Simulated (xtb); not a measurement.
Species: C$_{2}$H$_{3}$N, SMILES `C=C[N]` (charge 0, multiplicity 3).

Question: Give a relaxed geometry from GFN2-xTB (xtb 6.7.1).

Answer: This is not unique; one that fits is the end point of this relaxation (other conformers can exist; outside a Z-matrix the atoms follow the SMILES, hydrogens last).
Cartesian coordinates (Å) in one orientation:
```xyz
6

C     -0.690     0.110    -0.185
C      0.638    -0.099     0.171
N      1.268    -1.189     0.238
H     -1.309    -0.730    -0.447
H     -1.114     1.096    -0.204
H      1.206     0.812     0.427
```
